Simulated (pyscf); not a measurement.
# Elimination: H₂N–SiH₂–NH₂ (SMILES N[SiH2]N) → NH₃ (SMILES N) + HN=SiH₂ (SMILES N=[SiH2])

Gas phase, singlet surface, charge 0. Bonds broken: N1–Si2, N3–H8. Bonds formed: N1–H8. Structures and frequencies: ωB97X-D3(BJ)/def2-SVP in PySCF. Correlated levels are frozen-core, on RHF or UHF. ΔMP2 is the change of the MP2 total energy from the triple- to the quadruple-zeta basis.

Transition state (Å):

```xyz
9

N      0.4968    -0.1027    -0.2330
Si    -0.2126     1.4208     0.6390
N     -0.6491     1.8783    -0.8915
H      1.5095    -0.2214    -0.2728
H      0.0478    -1.0076    -0.0892
H      0.9314     2.0126     1.4088
H     -1.1635     0.8876     1.6700
H      0.0297     0.5657    -1.0943
H     -1.1317     2.6915    -1.2510
```

One imaginary mode, 1092i cm⁻¹; descent along it reached the two sides named, in the forms told below.

| bond | change | reactant side (Å) | saddle | product side |
|---|---|---|---|---|
| N1–Si2 | breaks | 1.727 | 1.893 | 1.963 |
| N3–H8 | breaks | 0.903 | 1.492 | 2.163 |
| N1–H8 | forms | 3.1 | 1.186 | 1.035 |

The reactant-side lengths are from the point where the descent stopped, not from a relaxed minimum: the N3–H8 bond of 0.903 Å is compressed there and is no equilibrium N–H length.

Electronic energies relative to the reactant's lowest minimum found (eV):

| level | barrier | reaction energy | reverse barrier |
|---|---|---|---|
| ωB97X-D3(BJ)/def2-TZVP | 2.35 | +3.09 | -0.74 |
| PBE/def2-TZVP | 2.00 | +2.70 | -0.71 |
| r²SCAN/def2-TZVP | 2.17 | +2.93 | -0.77 |
| B3LYP-D3(BJ)/def2-TZVP | 2.25 | +2.86 | -0.62 |
| PBE0-D3(BJ)/def2-TZVP | 2.19 | +3.02 | -0.83 |
| M06-2X/def2-TZVP | 2.31 | +3.10 | -0.78 |
| ωB97M-D3(BJ)/def2-TZVP | 2.29 | +2.96 | -0.67 |
| HF/def2-TZVP | 2.86 | +3.16 | -0.30 |
| MP2/def2-QZVPP | 2.24 | +2.94 | -0.70 |
| CCSD/def2-TZVPP | 2.41 | +2.93 | -0.53 |
| CCSD(T)/def2-TZVPP | 2.30 | +2.86 | -0.56 |
| CCSD(T)/def2-TZVPP + ΔMP2(QZVPP) | 2.30 | +2.88 | -0.59 |

With CCSD(T)/def2-TZVPP + ΔMP2(QZVPP) energies and thermal terms (ideal gas, 1 atm, RRHO with modes under 100 cm⁻¹ raised to 100, one conformer, R ln 2 for rigid chiral ones), in eV:

```tsv
T (K)	ΔH‡	ΔG‡	ΔH	ΔG
298	2.18	2.23	+2.79	+2.35
600	2.15	2.30	+2.76	+1.92
900	2.12	2.38	+2.71	+1.50
1200	2.11	2.46	+2.66	+1.11
```

On the product side the descent ends in an adduct with a N–Si contact, 0.97 eV under the separated species and 0.23 eV under the saddle at ωB97X-D3(BJ)/def2-TZVP. At ωB97X-D3(BJ), PBE, r²SCAN, B3LYP-D3(BJ), PBE0-D3(BJ), M06-2X, ωB97M-D3(BJ), HF, MP2, CCSD, CCSD(T), CCSD(T) the saddle lies under the separated products, which points to a path from their complex (located at ωB97X-D3(BJ) alone), and parting the products costs more than the saddle. What is counted as broken (N–Si) persists as a longer contact in the product adduct; parting that adduct is a step of its own. HN=SiH₂ lies 0.79 eV over its isomer H₂N–SiH: [singlet], and others may lie lower still (electronic energy, ωB97M-D3(BJ)). One saddle was located; it need not be the lowest between these sides. The CCSD(T) − MP2 part came from the unnamed code, without density fitting, on the same reference.
